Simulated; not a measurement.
System: chalcopyrite ZnSnAs2. Method: PBE+SOC (plane waves, PAW).

Run with plane-wave cutoff 520 eV, PAW data made under PBE.

Computed at the level's own relaxed cell.

**Question.** What does this level give for the equilibrium volume per atom, lattice constant a and lattice parameter c?

**Answer.** 
* **equilibrium volume per atom**: 26.26 Å³/atom
* **lattice constant a**: 5.936 Å
* **lattice parameter c**: 11.925 Å

Note: the bulk modulus comes from volumes at which shape and atoms were relaxed.

Static lattice: no zero-point or thermal effects.

The result took very roughly 4 core-hours.

The program is a first-principles code.
